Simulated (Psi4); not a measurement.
# CH3BCl (SMILES C[B]Cl): UCCSD/6-31G(d) (spherical functions, sweep point 6)

What is the vertical electron affinity of CH3BCl at UCCSD/6-31G* (spherical functions, sweep point 6)? 

The calculation is run with Psi4 1.11.

4 further runs of the same task are left out: 4 set aside as unsound or not needed.

### 1 The structure to begin with

CH3BCl: 6 atoms, total charge 0, spin state doublet. SMILES: `C[B]Cl`. The shape is that of a PBE0-D4/def2-TZVP optimisation.

Bond lengths: C1–B2 1.544 Å, B2–Cl3 1.727 Å, C1–H4 1.099 Å, C1–H5 1.095 Å, C1–H6 1.091 Å. Angles: C1–B2–Cl3 126.1°, B2–C1–H4 106.5°, B2–C1–H5 113.2°, B2–C1–H6 113.0°, H4–C1–H5 107.2°, H4–C1–H6 106.6°, H5–C1–H6 109.9°.

### 2 The energy at UCCSD/6-31G(d) (spherical functions, sweep point 6)

calc.inp

```
memory 1600 mb

molecule geom {
  0 2
  C     -0.54783160     0.61453894    -0.59035044
  B      0.36906351    -2.00216483     0.31690707
  Cl     2.77374001    -2.56190171     2.45248656
  H     -2.02862099     1.21263725     0.73831600
  H      0.93390265     2.05753380    -0.54745366
  H     -1.42107405     0.55822510    -2.45739985
  units bohr
  symmetry c1
}

set globals {
  basis 6-31G*
  reference uhf
  puream true
  scf_type pk
  num_frozen_docc 7
  d_convergence 1e-08
  e_convergence 1e-08
  maxiter 100
}

E = energy("ccsd")
```

Run with:

```console
psi4 calc.inp calc.out -n 1
```

calc.out:

```text
[...]
  Running in c1 symmetry.
[...]
  Nuclear repulsion =   76.029351733043185
[...]
  Multiplicity = 2
[...]
  Nalpha       = 16
  Nbeta        = 15
[...]
    Number of basis functions: 52
[...]
   @UHF iter   1:  -523.70109243685204   -5.39281e-01   5.67855e-03 ADIIS/DIIS
[...]
   @UHF iter  15:  -523.76242326055558   -5.22959e-12   9.36758e-09 DIIS
[...]
   @S^2 Observed:                7.532544161E-01
[...]
    Orbital Energies [Eh]
    ---------------------
    Alpha Occupied:
       1A   -104.818322     2A    -11.215914     3A    -10.559887
       4A     -8.028433     5A     -8.025675     6A     -8.025312
       7A     -7.667781     8A     -1.122714     9A     -0.971513
      10A     -0.660278    11A     -0.587679    12A     -0.570676
      13A     -0.541981    14A     -0.484499    15A     -0.480319
      16A     -0.332228
    Alpha Virtual:
      17A      0.095062    18A      0.247402    19A      0.261093
      20A      0.301134    21A      0.328430    22A      0.403662
      23A      0.526227    24A      0.579253    25A      0.599955
[...]
  @UHF Final Energy:  -523.76242326055558
   => Energetics <=
    Nuclear Repulsion Energy =             76.0293517330431854
    One-Electron Energy =                -871.8684012213651613
    Two-Electron Energy =                 272.0766262277664396
    Total Energy =                       -523.7624232605555790
  UHF NO Occupations:
  HONO-2 :   14  A 1.9995999
  HONO-1 :   15  A 1.9992174
[...]
 Multipole Moments:
 ------------------------------------------------------------------------------------
     Multipole            Electronic (a.u.)      Nuclear  (a.u.)        Total (a.u.)
 ------------------------------------------------------------------------------------
 L = 1.  Multiply by 2.5417464519 to convert [e a0] to [Debye]
 Dipole X            :          3.1769916           -3.5303973           -0.3534057
 Dipole Y            :         -4.5573224            4.9722252            0.4149028
 Dipole Z            :          2.8300769           -3.1260542           -0.2959773
 Magnitude           :                                                    0.6201955
[...]
      * MP2 total energy                      = -524.075632830811060
[...]
      * CCSD total energy                     = -524.111136088645367
[...]
```

Wall time 4.8 s (1 thread of Intel Xeon 6975P-C (Granite Rapids), shared host); peak memory 0.23 GiB.

### 3 The singlet anion

input.inp

```
memory 1600 mb

molecule molecule1 {
  -1 1
  C     -0.54783160     0.61453894    -0.59035044
  B      0.36906351    -2.00216483     0.31690707
  Cl     2.77374001    -2.56190171     2.45248656
  H     -2.02862099     1.21263725     0.73831600
  H      0.93390265     2.05753380    -0.54745366
  H     -1.42107405     0.55822510    -2.45739985
  units au
  symmetry c1
}

set {
  basis           6-31G*
  puream          true
  scf_type        pk
  num_frozen_docc 7
  d_convergence   1e-08
  e_convergence   1e-08
}

energy("ccsd")
```

Run with:

```console
psi4 -n 1 input.inp input.out
```

input.out:

```text
[...]
  Running in c1 symmetry.
[...]
  Nuclear repulsion =   76.029351733043185
[...]
  Multiplicity = 1
[...]
  Nalpha       = 16
  Nbeta        = 16
[...]
    Number of basis functions: 52
[...]
   @RHF iter   1:  -523.57472381270759   -4.12913e-01   7.22974e-03 ADIIS/DIIS
[...]
   @RHF iter  14:  -523.67550012715185   -3.41061e-13   2.64925e-09 DIIS
[...]
    Orbital Energies [Eh]
    ---------------------
    Doubly Occupied:
       1A   -104.579239     2A    -10.992752     3A    -10.320560
       4A     -7.788530     5A     -7.787021     6A     -7.786171
       7A     -7.321001     8A     -0.877284     9A     -0.742206
      10A     -0.401706    11A     -0.356679    12A     -0.351578
      13A     -0.287973    14A     -0.253289    15A     -0.240962
      16A      0.042070
[...]
  @RHF Final Energy:  -523.67550012715185
   => Energetics <=
    Nuclear Repulsion Energy =             76.0293517330431854
    One-Electron Energy =                -879.3199403399978564
    Two-Electron Energy =                 279.6150884798028073
    Total Energy =                       -523.6755001271518495
[...]
 Multipole Moments:
 ------------------------------------------------------------------------------------
     Multipole            Electronic (a.u.)      Nuclear  (a.u.)        Total (a.u.)
 ------------------------------------------------------------------------------------
 L = 1.  Multiply by 2.5417464519 to convert [e a0] to [Debye]
 Dipole X            :          4.3463313           -3.5303973            0.8159340
 Dipole Y            :         -3.9803592            4.9722252            0.9918660
 Dipole Z            :          3.8118727           -3.1260542            0.6858185
 Magnitude           :                                                    1.4559854
[...]
      * MP2 total energy                      = -524.010572991856066
[...]
      * CCSD total energy                     = -524.051159929245955
[...]
```

It took 3.3 s on 1 thread of Intel Xeon 6975P-C (Granite Rapids), shared host; peak memory 0.23 GiB.

### 4 Results

Level: UCCSD/6-31G* (spherical functions, sweep point 6), 7 core orbitals frozen.

```
                                                                  quantity          value
                                              doublet CH3BCl: total energy  -524.11114 Eh
doublet CH3BCl: HOMO energy (Hartree–Fock orbitals) (highest over α and β)       -9.04 eV
 doublet CH3BCl: LUMO energy (Hartree–Fock orbitals) (lowest over α and β)        2.59 eV
               doublet CH3BCl: correlation energy (7 core orbitals frozen)     -348.7 mEh
                         doublet CH3BCl: ⟨S²⟩ of the reference determinant          0.753
                                             doublet CH3BCl: T1 diagnostic          0.019
                                               singlet anion: total energy  -524.05116 Eh
                        singlet anion: HOMO energy (Hartree–Fock orbitals)        1.14 eV
                        singlet anion: LUMO energy (Hartree–Fock orbitals)       10.32 eV
      singlet anion: HOMO–LUMO gap (to an unbound level, set by the basis)        9.18 eV
                singlet anion: correlation energy (7 core orbitals frozen)     -375.7 mEh
                                              singlet anion: T1 diagnostic          0.013
                         vertical electron affinity (to the singlet anion)      -1.632 eV
```

**Reading.** The anion lies 1.63 eV (38 kcal/mol) above the neutral: the electron isn't bound at this level, and such a value depends on the basis. Without diffuse functions anions come out too high. The HOMO (singlet anion) lies at positive energy, 1.14 eV: the electron is unbound at this level or held by a compact basis; values depend on the basis.
